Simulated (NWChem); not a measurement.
Isomers of C$_{4}$H$_{4}$N$_{2}$, each optimised at B3LYP/6-31G* with NWChem, gas phase unless a solvent is named. Flexible species stand in one conformer each, which need not be the lowest. Pople sets run with spherical d functions.

A: n1ccncc1
B: N#CC=C=CN
C: c1cncnc1
D: C=C/N=C\C#N

### Question
Rank them by orbital gap (eV), B3LYP/6-31G*, lowest first.

### Answer
D (4.87), B (5.11), A (5.40), C (5.77)
